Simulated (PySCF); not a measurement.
**Computed properties of nitrogen (N₂), SMILES N#N**

N₂, SMILES N#N. The structure is a stationary point at PBE0-D3(BJ)/def2-TZVPD. All values are computed for the isolated molecule unless a solvent is named; none is compared with measurement here.

**Structure.** The optimised structure has D∞h symmetry. All 1 harmonic modes at PBE0-D3(BJ)/def2-TZVPD (PySCF) are real, so it is a minimum.

**Vibrations.** No mode carries more than 0.5 km/mol of infrared intensity. The softest mode is at 2485 cm⁻¹ and the zero-point energy is 3.6 kcal/mol.

**Electronic structure.** r2SCAN/def2-TZVPD (PySCF) places the frontier levels at -10.74 and -1.52 eV, a gap of 9.22 eV, and gives a dipole moment of 0.00 D and a mean polarisability of 11.6 bohr³. PBE/def2-TZVPD (PySCF) at the same geometry gives -10.26 and -1.81 eV, so its gap is 0.77 eV narrower. An orbital gap is neither the optical nor the fundamental gap.

**Excitations.** TDA-ωB97X/def2-TZVPD (PySCF) has S1 at 9.52 eV (130 nm, f = 0.000, dark); the most intense of the 10 singlets computed lies at 13.85 eV (f = 0.52). Strengths of degenerate partners are summed. T1 (TDA) is at 7.83 eV, 1.69 eV under S1. TDA-PBE/def2-TZVPD (PySCF) puts S1 at 9.38 eV. No vertical singlet excitation falls in the visible range (under 3.1 eV).

**Solvation.** SMD-ωB97X/def2-SVP (PySCF) gives -0.4 kcal/mol in water, 3.1 kcal/mol in dichloromethane, 3.5 kcal/mol in chlorobenzene (1 M in both phases, gas-phase geometry). The order is an artefact of the model, whose non-electrostatic term for N₂ is zero in water but large and positive in the other two; in reality nitrogen dissolves better in common organic solvents than in water.
